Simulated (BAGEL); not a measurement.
# quartet C2H2F2N at 3 levels

Wanted: a comparison of 3 runs (ROHF/6-31G*, UHF/6-31G*, ROHF/def2-SVP) of quartet C2H2F2N. 

Program for the calculation: BAGEL 1.2.2.

**1. Starting point**

C2H2F2N: 7 atoms, total charge 0, spin state quartet. SMILES of the parent species: `[N]=CC(F)F`. The coordinates come from a GFN2-xTB relaxation. This is one conformer, not always the lowest. That shape belongs to the parent species and isn't relaxed for this state.

Bond lengths: N1–C2 1.213 Å, C2–C3 1.540 Å, C3–F4 1.347 Å, C3–F5 1.347 Å, C2–H6 1.099 Å, C3–H7 1.099 Å. Angles: N1–C2–C3 125.7°, C2–C3–F4 109.3°, C2–C3–F5 109.5°, F4–C3–F5 107.0°, N1–C2–H6 124.4°, C3–C2–H6 110.0°, C2–C3–H7 112.3°, F4–C3–H7 109.2°, F5–C3–H7 109.3°.

**2. A single-point energy at ROHF/6-31G(d) (density fitting with qzvpp-jkfit, spherical functions) (run 1)**

Contents of calc.json:

```json
{ "bagel": [

{
  "title": "molecule",
  "basis": "6-31gs.json",
  "df_basis": "qzvpp-jkfit",
  "angstrom": "true",
  "geometry": [
    { "atom": "N", "xyz": [      -1.638150,      -0.341370,       0.947220 ] },
    { "atom": "C", "xyz": [      -0.537090,       0.118090,       0.730370 ] },
    { "atom": "C", "xyz": [       0.302020,      -0.122310,      -0.538340 ] },
    { "atom": "F", "xyz": [       1.420570,      -0.798070,      -0.210930 ] },
    { "atom": "F", "xyz": [       0.691350,       1.060850,      -1.050950 ] },
    { "atom": "H", "xyz": [       0.011800,       0.768310,       1.426030 ] },
    { "atom": "H", "xyz": [      -0.250490,      -0.685480,      -1.303410 ] }
  ]
},

{
  "title": "rohf",
  "nopen": 3
},

{
  "title": "print",
  "file": "orbitals.molden",
  "orbitals": "true"
}

]}
```

The basis set 6-31G* is read from a file made from the Basis Set Exchange's data (not shown).

The run is started by

```
$ BAGEL_NUM_THREADS=1 BAGEL calc.json > calc.out
```

What it wrote:

```text
* using 1 threads per process

  ===============================================================
  ===============================================================

  *** Geometry ***

  { "atom" : "N", "xyz" : [     -3.095655,     -0.645096,      1.789986 ] },
  { "atom" : "C", "xyz" : [     -1.014953,      0.223158,      1.380199 ] },
  { "atom" : "C", "xyz" : [      0.570735,     -0.231132,     -1.017315 ] },
  { "atom" : "F", "xyz" : [      2.684488,     -1.508134,     -0.398600 ] },
  { "atom" : "F", "xyz" : [      1.306462,      2.004716,     -1.986008 ] },
  { "atom" : "H", "xyz" : [      0.022299,      1.451895,      2.694806 ] },
  { "atom" : "H", "xyz" : [     -0.473357,     -1.295369,     -2.463088 ] },

  Number of auxiliary basis functions:      417

  Since a DF basis is specified, we compute 2- and 3-index integrals:
    o Being stored without compression. Storage requirement is 0.018 GB

  Number of basis functions:       74
  Number of electrons      :       39

    * METHOD: MOLECULE                             0.16

  *** Open-shell HF ***

  === Nuclear Repulsion ===
   166.6113645121

      * DIIS with orbital gradients will be used.

  === ROHF iteration (6-31gs.json) ===
      0       -329.49894147          0.05401943           0.08
      1       -329.63724896          0.04666009           0.08
      2       -329.73035087          0.03676239           0.08
      3       -329.88460859          0.00598885           0.08
      4       -329.90498513          0.00509383           0.08
      5       -329.92411846          0.00487983           0.08
      6       -329.94778112          0.00340939           0.08
      7       -329.96162679          0.00228376           0.07
      8       -329.96639353          0.00208023           0.08
      9       -329.97148056          0.00205639           0.08
[... 18 lines of this table left out ...]
     28       -329.99735914          0.00000010           0.08
     29       -329.99735914          0.00000004           0.08
     30       -329.99735914          0.00000002           0.08
     31       -329.99735914          0.00000001           0.08
    * SCF iteration converged.

    * S^2 (ROHF) is 3.7500

    * Permanent dipole moment:
           (    0.148511,    -0.033127,    -0.045071) a.u.

    * METHOD: ROHF                                 2.54

    * METHOD: PRINT                                0.01

  ===============================================================
```

Run time: 2.8 s. Hardware: 1 thread of Arm Neoverse V1, shared host; peak memory 0.091 GiB.

**3. A single-point energy at UHF/6-31G(d) (density fitting with qzvpp-jkfit, spherical functions) (run 2)**

Contents of input.json:

```json
{ "bagel": [

{
  "title": "molecule",
  "basis": "6-31gs.json",
  "df_basis": "qzvpp-jkfit",
  "angstrom": true,
  "geometry": [
    { "atom": "N", "xyz": [   -1.638150,   -0.341370,    0.947220 ] },
    { "atom": "C", "xyz": [   -0.537090,    0.118090,    0.730370 ] },
    { "atom": "C", "xyz": [    0.302020,   -0.122310,   -0.538340 ] },
    { "atom": "F", "xyz": [    1.420570,   -0.798070,   -0.210930 ] },
    { "atom": "F", "xyz": [    0.691350,    1.060850,   -1.050950 ] },
    { "atom": "H", "xyz": [    0.011800,    0.768310,    1.426030 ] },
    { "atom": "H", "xyz": [   -0.250490,   -0.685480,   -1.303410 ] }
  ]
},
{ "title": "uhf", "charge": 0, "nopen": 3 },
{ "title": "print", "file": "orbitals.molden", "orbitals": true }

]}
```

The basis set 6-31G* is read from a file made from the Basis Set Exchange's data (not shown).

The run is started by

```
$ BAGEL_NUM_THREADS=1 BAGEL input.json > input.out
```

What it wrote:

```text
* using 1 threads per process

  ===============================================================
  ===============================================================

  *** Geometry ***

  { "atom" : "N", "xyz" : [     -3.095655,     -0.645096,      1.789986 ] },
  { "atom" : "C", "xyz" : [     -1.014953,      0.223158,      1.380199 ] },
  { "atom" : "C", "xyz" : [      0.570735,     -0.231132,     -1.017315 ] },
  { "atom" : "F", "xyz" : [      2.684488,     -1.508134,     -0.398600 ] },
  { "atom" : "F", "xyz" : [      1.306462,      2.004716,     -1.986008 ] },
  { "atom" : "H", "xyz" : [      0.022299,      1.451895,      2.694806 ] },
  { "atom" : "H", "xyz" : [     -0.473357,     -1.295369,     -2.463088 ] },

  Number of auxiliary basis functions:      417

  Since a DF basis is specified, we compute 2- and 3-index integrals:
    o Being stored without compression. Storage requirement is 0.018 GB

  Number of basis functions:       74
  Number of electrons      :       39

    * METHOD: MOLECULE                             0.16

  *** Open-shell HF ***

  === Nuclear Repulsion ===
   166.6113645121

      * DIIS with orbital gradients will be used.

  === UHF iteration (6-31gs.json) ===
      0       -329.49894147          0.05401943           0.07
      1       -329.65554556          0.04583154           0.07
      2       -329.76303006          0.03444270           0.07
      3       -329.89604629          0.00528712           0.07
      4       -329.91756871          0.00482143           0.07
      5       -329.93588128          0.00443053           0.07
      6       -329.96005521          0.00258566           0.07
      7       -329.96712418          0.00216771           0.07
      8       -329.97078819          0.00188318           0.07
      9       -329.97483076          0.00188269           0.07
[... 34 lines of this table left out ...]
     44       -329.95339060          0.00000002           0.07
     45       -329.95339060          0.00000001           0.07
     46       -329.95339060          0.00000001           0.07
     47       -329.95339060          0.00000001           0.07
    * SCF iteration converged.

    * S^2 (UHF) is 3.7684

    * Permanent dipole moment:
           (    0.944963,     0.273842,    -0.244673) a.u.

    * METHOD: UHF                                  3.60

    * METHOD: PRINT                                0.01

  ===============================================================
```

Wall time 3.9 s (1 thread of Arm Neoverse V1, shared host); peak memory 0.091 GiB.

**4. A single-point energy at ROHF/def2-SVP (density fitting with qzvpp-jkfit) (run 3)**

Contents of job.json:

```json
{ "bagel": [

{
  "title": "molecule",
  "basis": "svp",
  "df_basis": "qzvpp-jkfit",
  "angstrom": true,
  "geometry": [
    { "atom": "N", "xyz": [   -1.638150,   -0.341370,    0.947220 ] },
    { "atom": "C", "xyz": [   -0.537090,    0.118090,    0.730370 ] },
    { "atom": "C", "xyz": [    0.302020,   -0.122310,   -0.538340 ] },
    { "atom": "F", "xyz": [    1.420570,   -0.798070,   -0.210930 ] },
    { "atom": "F", "xyz": [    0.691350,    1.060850,   -1.050950 ] },
    { "atom": "H", "xyz": [    0.011800,    0.768310,    1.426030 ] },
    { "atom": "H", "xyz": [   -0.250490,   -0.685480,   -1.303410 ] }
  ]
},
{
  "title": "rohf",
  "nopen": 3
},
{
  "title": "print",
  "file": "orbitals.molden",
  "orbitals": true
}

]}
```

The run is started by

```
$ BAGEL_NUM_THREADS=1 BAGEL job.json > job.out
```

What it wrote:

```text
* using 1 threads per process

  ===============================================================
  ===============================================================

  *** Geometry ***

  { "atom" : "N", "xyz" : [     -3.095655,     -0.645096,      1.789986 ] },
  { "atom" : "C", "xyz" : [     -1.014953,      0.223158,      1.380199 ] },
  { "atom" : "C", "xyz" : [      0.570735,     -0.231132,     -1.017315 ] },
  { "atom" : "F", "xyz" : [      2.684488,     -1.508134,     -0.398600 ] },
  { "atom" : "F", "xyz" : [      1.306462,      2.004716,     -1.986008 ] },
  { "atom" : "H", "xyz" : [      0.022299,      1.451895,      2.694806 ] },
  { "atom" : "H", "xyz" : [     -0.473357,     -1.295369,     -2.463088 ] },

  Number of auxiliary basis functions:      417

  Since a DF basis is specified, we compute 2- and 3-index integrals:
    o Being stored without compression. Storage requirement is 0.021 GB

  Number of basis functions:       80
  Number of electrons      :       39

    * METHOD: MOLECULE                             0.16

  *** Open-shell HF ***

  === Nuclear Repulsion ===
   166.6113645121

      * DIIS with orbital gradients will be used.

  === ROHF iteration (svp) ===
      0       -329.31517907          0.04257529           0.08
      1       -329.46700094          0.03386110           0.08
      2       -329.54677051          0.02439945           0.08
      3       -329.63502460          0.00559236           0.09
      4       -329.65602499          0.00489314           0.08
      5       -329.67635707          0.00443861           0.08
      6       -329.70339853          0.00242112           0.09
      7       -329.71032065          0.00203729           0.08
      8       -329.71430232          0.00176109           0.08
      9       -329.71942691          0.00171446           0.08
[... 21 lines of this table left out ...]
     31       -329.73792106          0.00000003           0.08
     32       -329.73792106          0.00000002           0.08
     33       -329.73792106          0.00000001           0.08
     34       -329.73792106          0.00000001           0.08
    * SCF iteration converged.

    * S^2 (ROHF) is 3.7500

    * Permanent dipole moment:
           (    0.216560,    -0.000061,    -0.043170) a.u.

    * METHOD: ROHF                                 3.05

    * METHOD: PRINT                                0.02

  ===============================================================
```

Run time: 3.6 s. Hardware: 1 thread of Arm Neoverse V1, shared host; peak memory 0.097 GiB.

**5. The series**

| run | level | energy (Eh) | dipole moment (D) | ⟨S²⟩ | wall time |
| --- | --- | --- | --- | --- | --- |
| 1 | ROHF/6-31G* (density fitting with qzvpp-jkfit, spherical functions) | -329.997359 | 0.40 | 3.750 | 2.8 s |
| 2 | UHF/6-31G* (density fitting with qzvpp-jkfit, spherical functions) | -329.953391 | 2.58 | 3.768 | 3.9 s |
| 3 | ROHF/def2-SVP (density fitting with qzvpp-jkfit) | -329.737921 | 0.56 | 3.750 | 3.6 s |

**6. Outcome**

| quantity | value |
| --- | --- |
| run 3: total energy | -329.73792 Eh |
| run 3: dipole moment | 0.56 D |
| run 3: ⟨S²⟩ | 3.750 |

The dipole moment runs from 0.40 D (ROHF/6-31G*) to 2.58 D (UHF/6-31G*). A spread this wide suggests that the runs stand on different electronic states. All runs together took 10 s, the longest 3.9 s.
